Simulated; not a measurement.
Reaction (substitution at a C–C bond): `CC1(F)C=C1` + `OCO` → `COCO` + `FC1C=C1`

Gas-phase electronic energies from the program, PBE0-D4/def2-TZVP geometries. CCSD(T)/CBS adds triple-zeta CCSD(T) − MP2 to the extrapolated MP2 energy (def2 sets, frozen cores). This one scheme is used for every species. Functionals use def2-TZVPP. Each species was taken in one conformer, which may not be the lowest.

`CC1(F)C=C1`:

Z-matrix (Å, degrees):
```
C
C 1 1.498
H 1 1.090 2 110.4
H 1 1.092 2 110.4 3 -120.3
H 1 1.092 2 110.4 3 120.3
F 2 1.398 1 108.4 3 180.0
C 2 1.462 1 126.8 3 33.7
C 2 1.462 1 126.8 3 -33.8
H 7 1.078 2 147.4 1 70.4
H 8 1.078 2 147.4 1 -70.4
```

`OCO`:

```xyz
7

O    -0.446   -1.088   -0.321
C     0.264   -0.063    0.308
O    -0.017    1.198   -0.221
H    -1.385   -0.925   -0.185
H     1.319   -0.331    0.192
H     0.020    0.011    1.373
H     0.246    1.197   -1.146
```

`COCO`:

Z-matrix (Å, degrees):
```
C
O 1 1.410
H 1 1.090 2 107.2
H 1 1.098 2 110.9 3 118.9
H 1 1.094 2 111.6 3 -119.7
C 2 1.391 1 113.3 3 -179.1
O 6 1.398 2 113.5 1 -67.9
H 6 1.095 2 105.4 1 169.5
H 6 1.097 2 111.0 1 50.4
H 7 0.962 6 108.0 2 -64.4
```

`FC1C=C1`:

```xyz
7

F     1.146    1.275   -0.612
C     0.456    0.458    0.271
C    -0.887    0.018   -0.093
C     0.057   -0.871   -0.180
H     0.778    0.701    1.280
H    -1.921    0.289   -0.228
H     0.370   -1.870   -0.438
```

| level | ΔE (kJ/mol) |
| --- | --- |
| PBE0-D4 | 59.5 |
| ωB97X-V | 55.7 |
| PBE | 56.8 |
| r2SCAN | 58.4 |
| HF/def2-TZVPP | 50.4 |
| CCSD/def2-TZVPP | 57.8 |
| CCSD(T)/def2-TZVPP | 58.3 |
| HF/CBS(def2) | 50.2 |

Problem. What does CCSD(T)/CBS give? (Best estimate.)

Solution. The program gave: +61.1 kJ/mol. The listed levels differ from it by -1.6, -5.4, -4.3, -2.7, -10.7, -3.3, -2.8, -10.9 kJ/mol.

Largest T1 diagnostic among the species: 0.011.

In def2-TZVPP, CCSD(T) changes the Hartree–Fock value by +8.0 kJ/mol (the triples alone add +0.5 kJ/mol) and MP2 changes it by +12.8 kJ/mol.

CCSD(T)/CBS has its own doubt, a few kJ/mol and more with outer-core shells, so smaller differences from it don't rank the levels.

Wall times of runs on species here (7 to 10 atoms): PBE0-D4/def2-TZVPP single point (4 runs), 1 to 4 s each on 2 threads; wB97X-V/def2-TZVPP single point (4 runs), 2.7 to 11 s each on 2 threads; PBE0-D4/def2-TZVP relaxation (4 runs), 6 to 30 s each on 2 threads; CCSD(T)/def2-TZVPP single point (4 runs), 6.5 s to 3.2 min each on 2 threads, plus one NVIDIA H100 GPU for one of the runs; PBE0-D4/def2-TZVP vibrational analysis (2 runs), 61 s to 3.4 min each on 2 threads. They ran on AMD EPYC 7R13 or Arm Neoverse V1. The hosts and some GPUs were shared, and the program was a development build.
